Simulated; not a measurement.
Gas-phase electronic energies from the program, PBE0-D4/def2-TZVP geometries. CBS: MP2 limit from def2 TZ/QZ plus the TZ coupled-cluster correction, frozen cores. This one scheme is used for every species. DFT in def2-TZVPP. Open shells (•) are unrestricted, without spin–orbit coupling.

Consider the isomerisation: `[CH2]C(F)F`• → `C[C](F)F`•.

Q: Is it downhill or uphill in electronic energy at CCSD(T)/CBS, and by how much? (Best estimate.)

A: the program gave: Downhill: ΔE = -18.8 kJ/mol.

Q: What do these levels give: BLYP-D4, PBE-QIDH, BLYP, PBE0, MP2/def2-SVP, SCS-MP2/def2-TZVPP? (An estimate is asked.)

A: Computed: BLYP-D4 -27.7, PBE-QIDH -23.4, BLYP -28.0, PBE0 -26.9, MP2/def2-SVP -26.7, SCS-MP2/def2-TZVPP -16.6 kJ/mol.

Largest T1 diagnostic among the species: 0.014.

In def2-TZVPP, CCSD(T) changes the Hartree–Fock value by −6.0 kJ/mol (the triples alone add −1.9 kJ/mol) and MP2 changes it by −7.8 kJ/mol. From PBE to PBE0 (25 % exact exchange), in def2-TZVPP and without D4, ΔE moves by +4.5 kJ/mol. At CCSD(T), def2-SVP lies −5.8 kJ/mol from the extrapolated value and def2-TZVPP +0.3 kJ/mol.

Wall times of runs on species here (7 atoms): BLYP-D4/def2-TZVPP single point (2 runs), 1.6 to 1.8 s each; PBE0-D4/def2-TZVP vibrational analysis (2 runs), 68 to 71 s each. They ran on 2 threads of AMD EPYC 7R13. The hosts were shared, so the times are rough. The program was a development build.
